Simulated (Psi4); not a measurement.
**r2SCAN/aug-cc-pVDZ run of SiH2F2 (SMILES F[SiH2]F)**

Aim: the vertical ionisation energy of SiH2F2 at r2SCAN/aug-cc-pVDZ, from 2 runs. 

The calculation is run with Psi4 1.11.

**1. Starting point**

The species is SiH2F2 (5 atoms), meant as a singlet with charge 0. SMILES: `F[SiH2]F`. Geometry: relaxed at PBE0-D4/def2-TZVP.

Bond lengths: F1–Si2 1.586 Å, Si2–F3 1.586 Å, Si2–H4 1.474 Å, Si2–H5 1.474 Å. Angles: F1–Si2–F3 108.0°, F1–Si2–H4 108.5°, F1–Si2–H5 108.5°, F3–Si2–H4 108.5°, F3–Si2–H5 108.5°, H4–Si2–H5 114.6°.

**2. The energy at r2SCAN/aug-cc-pVDZ**

job.py reads:

```python
import psi4

psi4.set_memory('2200 MB')
psi4.set_num_threads(1)
psi4.core.set_output_file('f2h2si.out', False)

m = psi4.geometry("""
0 1
F     -1.079010     0.538200     0.980720
Si    -0.005220    -0.000540    -0.054090
F      1.247630    -0.520590     0.766910
H     -0.590470    -1.138740    -0.786300
H      0.427070     1.121680    -0.907250
symmetry c1
no_reorient
no_com
""")

psi4.set_options({
    'basis': 'aug-cc-pVDZ',
    'puream': True,
    'e_convergence': 1e-09,
    'd_convergence': 1e-08,
    'scf_type': 'pk',
    'dft_radial_points': 99,
    'dft_spherical_points': 590,
})

energy_value, wavefunction = psi4.energy('R2SCAN', molecule=m, return_wfn=True)
psi4.oeprop(wavefunction, 'MAYER_INDICES', 'MULLIKEN_CHARGES', 'DIPOLE', title='R2SCAN')
print(f'total energy {energy_value:.8f} hartree = {energy_value * 27.211386:.5f} eV')
```

Command:

```sh
$ python job.py
```

f2h2si.out:

```text
[...]
  Running in c1 symmetry.
[...]
  Nuclear repulsion =  118.741930693433218
[...]
  Multiplicity = 1
[...]
  Nalpha       = 17
  Nbeta        = 17
[...]
    Number of basis functions: 91
[...]
   @RKS iter   1:  -490.30326248566519   -3.31919e-01   5.90399e-03 DIIS/ADIIS
[...]
   @RKS iter  11:  -490.39909155717669   -7.95808e-13   3.23727e-10 DIIS
[...]
    Orbital Energies [Eh]
    ---------------------
    Doubly Occupied:
       1A    -65.939992     2A    -24.522564     3A    -24.522558
       4A     -5.298380     5A     -3.643250     6A     -3.640787
       7A     -3.637642     8A     -1.182443     9A     -1.164942
      10A     -0.549736    11A     -0.467987    12A     -0.448812
      13A     -0.443788    14A     -0.403363    15A     -0.392904
      16A     -0.387565    17A     -0.322110
[...]
  @RKS Final Energy:  -490.39909155717669
   => Energetics <=
    Nuclear Repulsion Energy =            118.7419306934332184
    One-Electron Energy =                -917.0581345227883503
    Two-Electron Energy =                 350.4914437550418143
    DFT Exchange-Correlation Energy =     -42.5743314828633572
    Empirical Dispersion Energy =           0.0000000000000000
    VV10 Nonlocal Energy =                  0.0000000000000000
    Total Energy =                       -490.3990915571766891
[...]
 Multipole Moments:
 ------------------------------------------------------------------------------------
     Multipole            Electronic (a.u.)      Nuclear  (a.u.)        Total (a.u.)
 ------------------------------------------------------------------------------------
 L = 1.  Multiply by 2.5417464519 to convert [e a0] to [Debye]
 Dipole X            :         -2.4769968            2.4209281           -0.0560686
 Dipole Y            :         -0.2588185            0.2529776           -0.0058408
 Dipole Z            :        -25.6725261           25.0915189           -0.5810072
 Magnitude           :                                                    0.5837355
[...]
  Mulliken Charges: (a.u.)
   Center  Symbol    Alpha    Beta     Spin     Total
       1     F     4.80611  4.80611  0.00000 -0.61223
       2    SI     6.51478  6.51478  0.00000  0.97043
       3     F     4.80611  4.80611  0.00000 -0.61223
       4     H     0.43650  0.43650  0.00000  0.12701
       5     H     0.43649  0.43649  0.00000  0.12701
   Total alpha = 17.00000, Total beta = 17.00000, Total charge =  0.00000
  Mayer Bond Indices:
[...]
```

On the terminal:

```text
total energy -490.39909156 hartree = -13344.43897 eV
```

It took 44 s on 1 thread of Intel Xeon Platinum 8259CL at 2.50GHz (Skylake/Cascade Lake), shared host; peak memory 1.3 GiB.

**3. The doublet cation: energy and gradient at U-r2SCAN/aug-cc-pVDZ**

input.in reads:

```
memory 2.2 GB

molecule m {
  1 2
  F     -1.079010     0.538200     0.980720
  Si    -0.005220    -0.000540    -0.054090
  F      1.247630    -0.520590     0.766910
  H     -0.590470    -1.138740    -0.786300
  H      0.427070     1.121680    -0.907250
  units angstrom
  symmetry c1
  no_reorient
  no_com
}

set {
  basis aug-cc-pVDZ
  reference uks
  puream true
  e_convergence 1e-09
  d_convergence 1e-08
  scf_type pk
  dft_radial_points 99
  dft_spherical_points 590
  maxiter 100
}

result, w = gradient('r2scan', return_wfn=True)
oeprop(w, 'MULLIKEN_CHARGES', 'MAYER_INDICES', 'LOWDIN_CHARGES')
```

Command:

```sh
$ psi4 input.in input.out -n 1
```

input.out, shortened:

```text
[...]
  Running in c1 symmetry.
[...]
  Nuclear repulsion =  118.741930693433218
[...]
  Multiplicity = 2
[...]
  Nalpha       = 17
  Nbeta        = 16
[...]
    Number of basis functions: 91
[...]
   @UKS iter   1:  -489.87358292942264    9.77602e-02   5.05104e-03 ADIIS/DIIS
[...]
   @UKS iter  13:  -489.94499779890219   -2.35332e-11   8.92146e-09 DIIS
[...]
   @S^2 Observed:                7.612004781E-01
[...]
  @UKS Final Energy:  -489.94499779890219
   => Energetics <=
    Nuclear Repulsion Energy =            118.7419306934332184
    One-Electron Energy =                -907.2663748568425035
    Two-Electron Energy =                 340.7672441338804106
    DFT Exchange-Correlation Energy =     -42.1877977693733399
    Empirical Dispersion Energy =           0.0000000000000000
    VV10 Nonlocal Energy =                  0.0000000000000000
    Total Energy =                       -489.9449977989021932
[...]
 Multipole Moments:
 ------------------------------------------------------------------------------------
     Multipole            Electronic (a.u.)      Nuclear  (a.u.)        Total (a.u.)
 ------------------------------------------------------------------------------------
 L = 1.  Multiply by 2.5417464519 to convert [e a0] to [Debye]
 Dipole X            :         -2.5120152            2.4209281           -0.0910870
 Dipole Y            :         -0.2624843            0.2529776           -0.0095067
 Dipole Z            :        -26.0355127           25.0915189           -0.9439938
 Magnitude           :                                                    0.9484258
[...]
  -Total Gradient:
     Atom            X                  Y                   Z
    ------   -----------------  -----------------  -----------------
       1        0.012689725665    -0.005790679321    -0.001466683001
       2       -0.004317366818    -0.000448146065    -0.044703830165
       3       -0.012742098312     0.005782847735     0.000874244229
       4        0.011231042261     0.020373745414     0.021324426372
       5       -0.006908575511    -0.019922746435     0.023481297751
[...]
  Mulliken Charges: (a.u.)
   Center  Symbol    Alpha    Beta     Spin     Total
       1     F     4.79646  4.63855  0.15791 -0.43502
       2    SI     6.37624  6.30787  0.06837  1.31589
       3     F     4.79646  4.63855  0.15792 -0.43501
       4     H     0.51542  0.20751  0.30790  0.27707
[...]
```

Run time: 96 s. Hardware: 1 thread of Intel Xeon Platinum 8259CL at 2.50GHz (Skylake/Cascade Lake), shared host; peak memory 1.3 GiB.

**4. What came out**

At r2SCAN/aug-cc-pVDZ:

| quantity | value |
| --- | --- |
| singlet SiH2F2: total energy | -490.39909 Eh |
| singlet SiH2F2: dipole moment | 1.48 D |
| singlet SiH2F2: HOMO energy | -8.77 eV |
| singlet SiH2F2: LUMO energy | -0.26 eV |
| singlet SiH2F2: HOMO–LUMO gap | 8.51 eV |
| doublet cation: total energy | -489.94500 Eh |
| doublet cation: HOMO energy (highest over α and β) | -17.68 eV |
| doublet cation: LUMO energy (lowest over α and β) | -15.89 eV |
| doublet cation: ⟨S²⟩ | 0.761 |
| doublet cation: largest force on an atom | 2.310 eV/Å |
| vertical ionisation energy (to the doublet cation) | 12.357 eV |

**Reading.** Removing an electron at fixed nuclei costs 12.36 eV (1192 kJ/mol). The negative HOMO energy of the first species, 8.77 eV, lies 3.59 eV below that difference. Mulliken charges (doublet cation) run from -0.44 on F1 to +1.32 on Si2; in a basis this large or diffuse they mean little.
